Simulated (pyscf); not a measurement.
Thermochemistry of product channels of F–Al(F)–F (SMILES [F][Al]([F])[F]) + CH₃• (SMILES [CH3]) on the doublet surface, in kJ/mol, from CCSD(T)/def2-TZVPP + ΔMP2(QZVPP) energies (ideal gas, 1 atm, RRHO with modes under 100 cm⁻¹ raised to 100, one conformer, R ln 2 for chiral ones without a mode under 150 cm⁻¹). Structures and frequencies: ωB97X-D3(BJ)/def2-SVP in PySCF. Correlated levels are frozen-core, on RHF or UHF. ΔMP2 is the change of the MP2 total energy from the triple- to the quadruple-zeta basis.

| products | ΔE | ΔH(298 K) | ΔG(900 K) | ΔG(1200 K) |
|---|---|---|---|---|
| H₃C–F (SMILES CF) + [F–Al–F]• (SMILES [F][Al][F]) | +180.4 | +194.1 | +187.2 | +187.8 |
| HF (SMILES F) + •H₂C–Al(F)–F (SMILES [CH2][Al]([F])[F]) | +142.6 | +143.9 | +133.3 | +128.0 |

These are energies of the channels, which say nothing of barriers. The CCSD(T) − MP2 part came from the unnamed code, without density fitting, on the same reference.
